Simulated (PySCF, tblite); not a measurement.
Compound: C5H9P.
SMILES with atom numbers: `[CH3:1][C:2]([CH3:3])([CH3:4])[C:5]#[P:6]` (hydrogens: H7, H8, H9 on C1; H10, H11, H12 on C3; H13, H14, H15 on C4)

Computed geometry: GFN2-xTB, gas phase.

Task: Give the optimised bond lengths and angles.

Result: 
```
                  bond  length (pm)   order
   C1–C2, C2–C3, C2–C4        153.5  single
                 C2–C5        145.1  single
                 C5≡P6        155.1  triple
C1–H7 and 8 like bonds        108.8  single
```

Bonds in one row agree within 1 pm and their mean is given. Orders are formal, as drawn. A selection of angles:
```
   angle  degrees
C2–C1–H7    110.4
H7–C1–H8    108.4
H7–C1–H9    108.7
C1–C2–C3    110.0
C1–C2–C5    108.9
C2–C5–P6    179.9
```

The 4 C–C bonds span 1.451 Å (C2–C5, drawn single) to 1.535 Å (C2–C4, drawn single), a spread of 0.084 Å.

Point group: C3v (tolerance 0.08 Å). Its GFN2-xTB frequencies are all real (lowest 118 cm⁻¹).

Time and hardware: one of the runs behind this, the PBE0/pcSseg-1 NMR shielding run (15 atoms in its input), took 48 s of wall time on one thread (processor not recorded).
